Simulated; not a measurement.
# Match the barriers

Saddle point of C2H2ClF3, singlet (C₂H₂ClF₃ (FCC(F)(F)Cl) → C₂HClF₂ (FC=C(F)Cl) + HF; bonds formed: F1–H8; bonds broken: F1–C2, C5–H8), PBE0-D4/def2-TZVP structure:

F1  (-1.781, 0.157, -0.193)
C2  (0.003, -0.685, 0.090)
Cl3  (0.104, -1.721, -1.220)
F4  (-0.308, -1.226, 1.220)
C5  (0.526, 0.636, 0.092)
F6  (1.259, 0.982, -0.991)
H7  (0.953, 0.967, 1.036)
H8  (-0.754, 0.890, -0.034)
(Å)

Computed with an electronic-structure code (basis: def2-TZVPP, with def2-QZVPP for the basis limit); correlated methods freeze the cores. B3LYP uses VWN-RPA correlation. Extrapolation: Hartree–Fock as exp(−7.88 √X), correlation as X^−2.97. Four methods, as single points on the PBE0-D4 structures, gave these electronic barriers from the start structure: 62.43, 71.28, 77.95, 95.58 kcal/mol.

Task: The methods were, in alphabetical order, B3LYP-D4, HF, MP2, SPW92. Which gave which? (Judge from chemistry; the calculation decides.)

Result: By the calculation: SPW92 62.43; B3LYP-D4 71.28; MP2 77.95; HF 95.58 kcal/mol. For comparison, CCSD(T) at an estimated basis limit (MP2 extrapolated from triple and quadruple zeta, plus CCSD(T) − MP2 in triple zeta) gives 78.20 kcal/mol.

No T1 diagnostic of these runs exceeds 0.018.

For scale, one of the runs: CCSD(T)/def2-TZVPP, 225 basis functions, launched by `dft run in.yaml --threads 4 --pin off --events-out ev --progress --plain --max-ram 9574MiB`. The run took 2.6 min on 4 CPU threads of a Oxide Virtual Turin-like (shared host), with 4.1 GiB of host memory at its peak.
